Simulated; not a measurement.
# A relaxation, step by step

C$_{3}$H$_{6}$O (SMILES CO.C#C), singlet, PBE0-D4/def2-TZVP. Settings:

```yaml
hamiltonian: {xc: pbe0, dispersion: d4}
relax: {f_tol: 0.005, max_steps: 200}
```

Start (the SMILES describes the start alone):

| atom | x (Å) | y (Å) | z (Å) |
| --- | --- | --- | --- |
| C1 | -0.2205 | -0.1495 | -1.6573 |
| O2 | 0.5756 | 0.7921 | -0.9679 |
| H3 | -0.6633 | 0.3623 | -2.5371 |
| H4 | -1.0642 | -0.5484 | -1.0416 |
| H5 | 0.3585 | -1.0252 | -2.0423 |
| H6 | 0.9184 | 0.3489 | -0.1675 |
| C7 | -0.2197 | 0.5538 | 1.8483 |
| C8 | 0.2591 | -0.4380 | 2.3763 |
| H9 | -0.6200 | 1.4211 | 1.3390 |
| H10 | 0.6760 | -1.3170 | 2.8501 |

```csv
step,energy less the last (meV),largest force component (eV/Å)
1,85.6,1.419
3,9.5,0.310
5,6.2,0.056
7,5.7,0.038
9,3.6,0.165
11,2.2,0.121
13,1.2,0.017
15 (rejected trial),1.4,0.117
17,0.8,0.002
19,0.5,0.028
21,0.3,0.020
23,0.2,0.018
25,0.1,0.014
27,0.1,0.008
29 (rejected trial),0.0,0.027
31,0.0,0.014
33,0.0,0.008
35,0.0,0.005
37,0.0,0.005
39,0.0,0.008
40,0.0,0.002
```

Step 13, positions (Å) and forces (eV/Å):

```json
{"atom": "C1", "x": "-0.196", "y": "-0.209", "z": "-1.706", "Fx": "-0.010", "Fy": "0.006", "Fz": "0.007"}
{"atom": "O2", "x": "0.629", "y": "0.705", "z": "-1.025", "Fx": "0.010", "Fy": "0.017", "Fz": "-0.003"}
{"atom": "H3", "x": "-0.347", "y": "0.176", "z": "-2.715", "Fx": "0.010", "Fy": "-0.003", "Fz": "0.000"}
{"atom": "H4", "x": "-1.180", "y": "-0.317", "z": "-1.232", "Fx": "0.000", "Fy": "-0.007", "Fz": "0.000"}
{"atom": "H5", "x": "0.262", "y": "-1.204", "z": "-1.786", "Fx": "-0.005", "Fy": "-0.007", "Fz": "-0.003"}
{"atom": "H6", "x": "0.696", "y": "0.424", "z": "-0.107", "Fx": "-0.004", "Fy": "-0.005", "Fz": "-0.003"}
{"atom": "C7", "x": "-0.257", "y": "0.618", "z": "2.034", "Fx": "-0.003", "Fy": "0.004", "Fz": "0.003"}
{"atom": "C8", "x": "0.325", "y": "-0.406", "z": "2.248", "Fx": "0.001", "Fy": "-0.003", "Fz": "0.006"}
{"atom": "H9", "x": "-0.770", "y": "1.531", "z": "1.834", "Fx": "0.000", "Fy": "0.000", "Fz": "-0.002"}
{"atom": "H10", "x": "0.838", "y": "-1.317", "z": "2.455", "Fx": "0.002", "Fy": "0.000", "Fz": "-0.006"}
```

Step 21, positions (Å) and forces (eV/Å):

| atom | x | y | z | Fx | Fy | Fz |
| --- | --- | --- | --- | --- | --- | --- |
| C1 | -0.191 | -0.218 | -1.697 | -0.009 | -0.001 | -0.004 |
| O2 | 0.662 | 0.680 | -1.031 | 0.001 | -0.003 | 0.016 |
| H3 | -0.215 | 0.075 | -2.748 | 0.001 | -0.006 | 0.010 |
| H4 | -1.219 | -0.185 | -1.311 | 0.013 | -0.002 | -0.005 |
| H5 | 0.165 | -1.255 | -1.641 | -0.006 | 0.009 | -0.001 |
| H6 | 0.648 | 0.466 | -0.091 | 0.001 | 0.003 | -0.020 |
| C7 | -0.280 | 0.613 | 2.068 | 0.003 | -0.004 | -0.001 |
| C8 | 0.354 | -0.396 | 2.188 | -0.006 | 0.007 | 0.005 |
| H9 | -0.840 | 1.513 | 1.956 | 0.003 | -0.007 | 0.002 |
| H10 | 0.916 | -1.293 | 2.307 | -0.001 | 0.003 | -0.002 |

Step 31, positions (Å) and forces (eV/Å):

```json
{"atom": "C1", "x": "-0.194", "y": "-0.214", "z": "-1.695", "Fx": "-0.008", "Fy": "-0.006", "Fz": "-0.003"}
{"atom": "O2", "x": "0.715", "y": "0.636", "z": "-1.039", "Fx": "0.000", "Fy": "-0.002", "Fz": "0.013"}
{"atom": "H3", "x": "-0.115", "y": "-0.013", "z": "-2.764", "Fx": "-0.003", "Fy": "-0.004", "Fz": "0.008"}
{"atom": "H4", "x": "-1.234", "y": "-0.032", "z": "-1.390", "Fx": "0.014", "Fy": "-0.003", "Fz": "-0.005"}
{"atom": "H5", "x": "0.031", "y": "-1.276", "z": "-1.531", "Fx": "-0.004", "Fy": "0.013", "Fz": "-0.002"}
{"atom": "H6", "x": "0.637", "y": "0.485", "z": "-0.091", "Fx": "0.001", "Fy": "0.002", "Fz": "-0.010"}
{"atom": "C7", "x": "-0.310", "y": "0.588", "z": "2.089", "Fx": "0.005", "Fy": "-0.008", "Fz": "0.002"}
{"atom": "C8", "x": "0.389", "y": "-0.382", "z": "2.163", "Fx": "-0.006", "Fy": "0.009", "Fz": "-0.002"}
{"atom": "H9", "x": "-0.930", "y": "1.452", "z": "2.023", "Fx": "0.002", "Fy": "-0.003", "Fz": "-0.001"}
{"atom": "H10", "x": "1.011", "y": "-1.244", "z": "2.237", "Fx": "-0.001", "Fy": "0.001", "Fz": "0.000"}
```

Last step (40):

| atom | x (Å) | y (Å) | z (Å) |
| --- | --- | --- | --- |
| C1 | -0.1946 | -0.2134 | -1.6933 |
| O2 | 0.7313 | 0.6184 | -1.0391 |
| H3 | -0.0785 | -0.0502 | -2.7658 |
| H4 | -1.2328 | 0.0207 | -1.4243 |
| H5 | -0.0186 | -1.2780 | -1.4910 |
| H6 | 0.6284 | 0.4944 | -0.0896 |
| C7 | -0.3200 | 0.5790 | 2.0976 |
| C8 | 0.4012 | -0.3761 | 2.1499 |
| H9 | -0.9594 | 1.4302 | 2.0523 |
| H10 | 1.0430 | -1.2249 | 2.2033 |

The run took about 60 s on 4 CPU threads of an Arm Neoverse V1 (shared host).
